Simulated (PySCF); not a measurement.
Isomers of C3H2ClNS, one GFN2-xTB conformer each. Single-point energies are computed at PBE0/pcSseg-1 (PySCF, gas phase, no added dispersion term), electronic only.

| SMILES | GFN2-xTB relative energy (kcal/mol) |
| --- | --- |
| Clc1nccs1 | 0.0 |
| Clc1cnsc1 | 1.5 |

**Question.** What does PBE0/pcSseg-1 give for the same structures?

**Answer.** 
| SMILES | PBE0/pcSseg-1 E (Eh) | PBE0/pcSseg-1 (kcal/mol) | GFN2-xTB (kcal/mol) | point group |
| --- | --- | --- | --- | --- |
| Clc1nccs1 | -1028.10228 | 0.0 | 0.0 | Cs |
| Clc1cnsc1 | -1028.09439 | 5.0 | 1.5 | Cs |

Both levels put the same isomer lowest. 

**Question.** Which frontier levels, dipoles and rotational constants go with these structures?

**Answer.** 
```tsv
SMILES	HOMO (eV, PBE0/pcSseg-1)	LUMO (eV)	dipole (D)	A, B, C (MHz)
Clc1nccs1	-7.32	-1.18	2.30	5452, 1965, 1444
Clc1cnsc1	-7.58	-1.31	1.42	7770, 1527, 1276
```

Of two timed runs behind this (PBE0/pcSseg-1 NMR shielding; inputs of 8 atoms), the shorter needed 9.4 s of wall time and the longer 9.5 s, on one thread of Arm Neoverse V1 (where recorded). Some hosts were shared with other jobs, which can slow a run.
